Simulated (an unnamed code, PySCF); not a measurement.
This PySCF input computes a PBE0/def2-TZVPD energy:

```python
from pyscf import gto, scf, dft

mol = gto.M(
    atom='''
    C    -0.00000000   -0.00000000   -0.62581252
    N     0.00000000    0.00000000    0.53641073
    ''',
    basis='def2-tzvpd',
    charge=0,
    spin=1,
    symmetry='C2v',
    verbose=4,
)

mf = dft.UKS(mol, xc='pbe0').density_fit(auxbasis='def2-universal-jkfit')
mf.grids.level = 3
mf.conv_tol = 1e-9
mf.max_cycle = 100
mf.max_memory = 1500
mf.kernel()
if not mf.converged:
    mf = mf.newton()
    mf.kernel(mf.make_rdm1())
mf.analyze()
```

Q: Write an input for the same energy in the unnamed code and say what it gives.

A: 
Unnamed-code input:
```yaml
crystal:
  periodic: [false, false, false]
  atoms:
    - {symbol: C, position_ang: [-0.00000000, -0.00000000, -0.62581252]}
    - {symbol: N, position_ang: [0.00000000, 0.00000000, 0.53641073]}
basis:
  gaussian:
    orbitals: def2-TZVPD
hamiltonian:
  xc: {name: PBE0}
magnetization: {spin_polarized: true, initial_magnetization: 1}
output: {forces: true}
```
It gives -92.63392 Eh, and PySCF -92.63392 Eh, a difference of 0.00 mEh.
